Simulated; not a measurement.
# HBN, quartet along the distance B1-H3

Starting geometry (PBE0/def2-TZVP stationary point for this spin, not checked as a minimum):

```xyz
3

B     0.0000   -0.1852    0.7730
N     0.0000    0.0874   -0.7050
H     0.0000    0.7718    1.5065
```

From there H3 moves along the line of the two atoms named below, all else staying in place; atoms are numbered as listed. Energies are in kcal/mol, counted from the starting geometry at the same level.

Basis 6-31G. Correlated methods freeze the noble-gas cores. Prefix R: restricted or restricted open-shell reference. Active spaces: valence = (9e, 9o) chosen from the atoms' valence shells.

Coupled cluster chose its determinant by trial CCSD, here up to 0.60 eV above the lowest Hartree–Fock solution of its kind, and MP2 stands on that determinant too. Runs in a small pair space aren't shown, since their orbitals change along the scan. A value is left out where its run failed or describes another state than the reference as far as symmetry and spin tell, or, spin-broken singlets apart, can't be checked. The reference follows the lowest state, whose symmetry changes from A'' to A' between 2.645 and 3.232.

Full CI is exact within this basis and frozen core; it isn't the basis-set limit.

```tsv
distance B1-H3 (Å)	full CI	unpaired electrons (full CI)	error RMP2	error RCCSD(T)	error RCCSDTQ	error CASSCF (valence space)	error MRCISD (valence space)	error MRCISD+Q (valence space)
0.951	29.1	3.02	-1.3	-0.1	0.0	0.1	0.0	0.0
1.061	8.0	3.02	-0.8	0.0	0.0	0.2	0.0	0.0
1.206	0.0	3.02	0.0	0.0	0.0	0.0	0.0	0.0
1.319	2.0	3.02	0.8	0.1	0.0	-0.2	0.0	0.0
1.460	9.2	3.03	2.2	0.2	0.0	-0.6	0.0	0.0
1.653	21.6	3.05	5.0	0.4	0.0	-0.9	0.0	0.1
1.898	35.1	3.12	10.9	1.1	0.0	-0.9	0.0	0.1
2.188	41.5	3.17	–	1.1	0.0	-2.3	0.2	0.3
2.645	39.4	3.15	0.3	1.0	0.0	-4.1	0.0	0.2
3.232	37.5	3.15	0.2	1.0	0.0	-4.3	-0.1	0.1
4.040	37.1	3.15	0.2	1.0	0.0	-4.3	-0.1	0.1
```

Unpaired electrons are Σ n²(2−n)² over natural occupations. Errors are those of relative energies. In total energy the starting point itself misses full CI by: RMP2 15.8, RCCSD(T) 0.5, RCCSDTQ 0.0, CASSCF (valence space) 35.7, MRCISD (valence space) 1.3, MRCISD+Q (valence space) 0.4 kcal/mol.

Spread of the error over the points with a reference, to 4.040 Å (largest less smallest): RCCSDTQ 0.0, MRCISD (valence space) 0.3, MRCISD+Q (valence space) 0.3, RCCSD(T) 1.2, CASSCF (valence space) 4.5, RMP2 12.2 (10 of 11 points) kcal/mol.

Going outwards, the relative energy of CASSCF (valence space) first misses by more than 1.0 kcal/mol at 2.188 Å.

CASSCF lacks dynamic correlation, of which the bound molecule has more, so its curve rises 4.3 kcal/mol too little out to 4.040 Å. MRCISD+Q (valence space) stays parallel to the reference within 0.3 kcal/mol over the points shown.

Timing: 243 timed runs behind this (inputs of 3 atoms) needed 0.12 s to 4.7 min of wall time each (median 1.2 s), on one thread of Arm Neoverse V1. Among them: PBE0/6-31G (11 runs), 0.45 to 4.8 s each; CCSD(T)/6-31G (22 runs), 0.51 to 3.5 s each; PBE/6-31G (11 runs), 0.69 to 2.8 s each; CCSDT(Q)/6-31G (22 runs), 2.3 to 7 s each; CCSDTQ/6-31G (11 runs), 31 to 45 s each. Launch command: `dft run in.yaml --threads 1 --pin off --events-out ev --progress --plain --max-ram 2393MiB`. This isn't a like-for-like benchmark. The hosts were shared, so the times are rough. The program was a development build.
